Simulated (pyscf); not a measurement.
## Routes from H₃Si–AsH₂

Candidate steps break at most two bonds and form at most two. Each was searched with GFN2-xTB (tblite) first. Optimised with ωB97X-D3(BJ)/def2-SVP in PySCF. Energies: ωB97M-D3(BJ)/def2-TZVP, kJ/mol, from the reactant's lowest minimum found, singlet surface; ΔG‡ with ideal gas, 1 atm, RRHO with modes under 100 cm⁻¹ raised to 100, one conformer, R ln 2 for chiral ones without a mode under 150 cm⁻¹.

| products | type | ΔE‡ | ΔE | ΔG‡ 298 K | ΔG‡ 900 K | ν‡ (cm⁻¹) |
|---|---|---|---|---|---|---|
| AsH₃ + SiH₂ [singlet] | 1,1-elimination | 216.7 | +255.7 | – | – | 407i |
| H₂Si=AsH + H₂ | elimination | 266.1 | +150.9 | 257.6 | 261.3 | 1348i |

A dash marks a saddle under its separated products, where this table gives no free-energy barrier. Row 1: On the product side the descent ends in an adduct with a As–Si, H–Si contact, 56.1 kJ/mol under the separated species and 1.6 kJ/mol under the saddle at ωB97X-D3(BJ)/def2-TZVP. 

Candidates for which no direct saddle was found, with how the search ended (this doesn't prove that none exists):
- :HSi–AsH₂ + H₂: saddle search did not converge

Plain bond fissions and candidates not yet searched are not listed, and one of them may be faster. Each barrier is that of the saddle found; lower ones may exist. Elements up to Kr have no core potential and no relativistic terms here.
